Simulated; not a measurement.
A nudged elastic band was laid between two geometries of H2 + H6SSi2 (11 atoms, charge 0, multiplicity 1).

All numbers below come from an electronic-structure code, RKS r2SCAN-D4/def2-SVP.

```yaml
movable_images: 5
climbing_image: yes
spring: 5.0 eV/Å²
optimiser: quadratic models (default)
start_path: through a guess of the saddle point
force_threshold: 0.03 eV/Å
iteration_limit: 60
end_points: relaxed
```

Initial state:

```xyz
11
Properties=species:S:1:pos:R:3
Si -0.977 -0.368 -0.404
S 0.364 -1.915 -1.099
H -2.131 -0.192 -1.340
H -1.535 -0.708 0.942
Si 0.349 1.577 -0.316
H 1.281 -0.971 1.778
H 1.278 -0.496 2.371
H -0.542 -2.918 -1.042
H 0.015 2.483 -1.457
H 0.105 2.307 0.965
H 1.792 1.200 -0.398
```

Final state:

```xyz
11
Properties=species:S:1:pos:R:3
Si -1.212 0.084 0.497
S 1.355 -2.146 -0.973
H -1.721 -0.726 -0.649
H -2.380 0.780 1.125
Si 0.329 1.715 -0.188
H 1.853 -2.102 0.281
H -0.624 -0.830 1.524
H 0.426 -3.061 -0.620
H -0.209 2.455 -1.373
H 0.529 2.700 0.921
H 1.655 1.131 -0.546
```

(1) What changes between the two ends?

(2) What energy profile does the band end with?

(3) What is the geometry of the highest image?

Answers

(1) Bonds broken: Si1–S2, H6–H7. Bonds formed: Si1–H7, S2–H6. H2 + H6SSi2 becomes H2S + H6Si2.

(2) The run converged. The highest image is number 3 of 0 to 6, 2.18 eV above the first end and 1.97 eV above the last; the last end lies 0.20 eV above the first. Neighbouring images differ by up to 1.5 eV, so the band resolves the path poorly. A vibrational analysis at the climbing image gives one clearly imaginary mode, 1199i cm⁻¹: a first-order saddle point. The orbitals stay closed-shell, which can raise the energy where a bond breaks towards radicals; this wasn't checked here.

```tsv
image	path coordinate (Å)	energy (eV)	Si1–S2 (Å)	H6–H7 (Å)	Si1–H7 (Å)
0	0.00	0.00	2.16	0.76	3.58
1	0.90	0.07	2.17	0.76	3.04
2	1.79	0.71	2.24	0.78	2.34
3	2.69	2.18	2.56	1.02	1.73
4	3.53	0.80	3.13	1.54	1.52
5	4.38	0.26	3.60	2.19	1.50
6	5.22	0.20	3.70	3.05	1.50
```

(3) 
```xyz
11
Properties=species:S:1:pos:R:3:forces:R:3
Si -0.813 -0.256 0.121 -0.01 0.00 0.02
S 0.847 -1.934 -0.871 0.00 0.00 0.00
H -1.691 -0.567 -1.062 0.00 0.00 0.00
H -1.834 -0.168 1.228 0.01 0.00 -0.01
Si 0.427 1.707 -0.185 0.01 0.00 0.00
H 0.682 -1.383 0.679 0.00 0.00 0.00
H 0.230 -0.800 1.389 0.00 0.00 0.00
H 0.041 -2.975 -0.560 0.00 0.00 0.00
H -0.083 2.477 -1.359 0.00 0.00 0.00
H 0.337 2.555 1.042 0.00 0.00 0.00
H 1.858 1.343 -0.421 0.00 0.00 0.00
```

Time of the run: 2.2 min on 2 threads of Intel(R) Xeon(R) Platinum 8488C (Sapphire Rapids), with other jobs on the host, peak memory 0.17 GiB.
